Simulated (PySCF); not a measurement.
Species: C3H4N (doublet state).
Numbering: `[CH3:1][CH:2][C:3]#[N:4]` (hydrogens: H5, H6, H7 on C1; H8 on C2)

Geometry (PBE0-D3(BJ)/def2-SVP, Å), atoms numbered from 1 in this order:
```
atom  x, y, z in Å
C1    -0.9055    0.3610   -0.0326
C2     0.2397   -0.5815    0.0857
C3     1.5651   -0.1658    0.0005
N4     2.6776    0.1918   -0.0762
H5    -1.0358    0.9429    0.8987
H6    -1.8433   -0.1789   -0.2192
H7    -0.7477    1.0917   -0.8412
H8     0.0680   -1.6424    0.2907
```

Theory: UKS B3LYP, IGLO-III on C N, pcH-1 on H, non-relativistic, mean-field spin-orbit, GIAO (PySCF 2.14.0). Geometry: PBE0-D3(BJ)/def2-SVP; no solvent, vibrations or thermal averaging. Stability of the SCF solution: not tested.

Largest spin populations (Mulliken): C2 (+0.86), N4 (+0.39), C3 (-0.22) and C1 (-0.07). The positive populations add up to 1.33 and the negative ones to -0.33, together 2S = 1. The angles at C2 add up to 359.9°, so it is planar; its axial dipolar tensor and the negative coupling of its proton fit spin in a p orbital normal to that plane.

**Question.** Find Q in a(H) = Q·ρ(C) for the protons on the planar carbons that carry spin.

**Answer.** 
```csv
H,C,ρ(C),a(H) (G),a/ρ (G)
H8,C2,+0.863,-20.95,-24.3
```

One proton gives one ratio, Q = -24.3 G, and no test of linearity. In McConnell's picture π spin on carbon polarises the C–H bond and leaves opposite spin at the proton, which makes Q negative, as found here.

**Question.** List the C–H protons on four-coordinate carbons next to a three-coordinate spin centre, with their couplings and θ (C–H bond against the normal to the plane of the centre's neighbours, projected along the bond that joins the two).

**Answer.** 
```csv
β H,on,centre,θ (°),cos²θ,a (G)
H5,C1,C2,12,0.95,+46.71
H6,C1,C2,73,0.09,+4.98
H7,C1,C2,49,0.43,+21.71
```

Fitting the Heller–McConnell form a = ρ(B0 + B2 cos²θ), with Mulliken ρ = 0.86, gives B0 = 1.0 G and B2 = 55.7 G, with a largest miss of 0.1 G. By this fit the coupling would be 48.9 G at θ = 0° and 0.8 G at 90°.

**Question.** What would the freely rotating methyl group on C1 show?

**Answer.** Three equal couplings, a 1:3:3:1 quartet. The mean of the three values of this geometry estimates the splitting: 24.5 G, or 68.6 MHz (three bonds 120° apart have a mean cos²θ of 1/2 at any torsion).

Couplings in gauss use g_iso = 2.0030.

The PySCF run behind this (8 atoms in its input) took 25 s of wall time on one thread (processor not recorded).
